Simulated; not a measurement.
**BaSn3Pd: before and after**

Computed with DFT PBE, scalar-relativistic, plane waves, PAW. Settings: cutoff 420 eV, Γ-centred meshes no coarser than 0.19 Å⁻¹ for metals and 0.3 Å⁻¹ for insulators (2π included), Gaussian smearing.

The start was the cubic perovskite type (Pm-3m, No. 221), relaxed within its symmetry. A cell of 5 atoms (1 times the primitive one) was then disturbed at random, relaxed without symmetry and relaxed once more on a fine mesh. For metals, differences of a few meV/atom aren't resolved.

Before:

```cif
data_structure
_symmetry_space_group_name_H-M 'Pm-3m'
_symmetry_Int_Tables_number 221
_cell_length_a 5.3712
_cell_length_b 5.3712
_cell_length_c 5.3712
_cell_angle_alpha 90.000
_cell_angle_beta 90.000
_cell_angle_gamma 90.000
_cell_volume 154.96
loop_
_atom_site_label
_atom_site_type_symbol
_atom_site_symmetry_multiplicity
_atom_site_Wyckoff_symbol
_atom_site_fract_x
_atom_site_fract_y
_atom_site_fract_z
_atom_site_occupancy
Ba1 Ba 1 a 0.00000 0.00000 0.00000 1
Sn1 Sn 3 c 0.00000 0.50000 0.50000 1
Pd1 Pd 1 b 0.50000 0.50000 0.50000 1
```

After:

```
Ba Sn Pd
1.0
     3.52082   -3.50556    0.00000
     3.52082    3.50556    0.00000
    -0.00853    0.00000    5.81020
Ba Sn Pd
1 3 1
Direct
  0.99617 0.99617 0.90657
  0.50325 0.50325 0.10019
  0.47957 0.00754 0.42348
  0.00754 0.47957 0.42348
  0.51428 0.51428 0.64628
```

**Question.** Is this a distortion of the same structure or a reconstruction, and what lowers the energy?

**Answer.** A reconstruction, from Pm-3m (No. 221) to Cm (No. 8). Ba–Pd bonds form, at 3.71 Å where the closest pair was 4.65 Å apart; Sn–Sn bonds form, at 3.10 Å.

**Question.** What does it gain?

**Answer.** 226 meV/atom, with the volume going from 30.99 to 28.68 Å³/atom. Against the elements the energy goes from -0.30 to -0.52 eV/atom.

Cost: 4 runs of about 19 core-minutes in all, on Arm Neoverse V2 (shared hosts).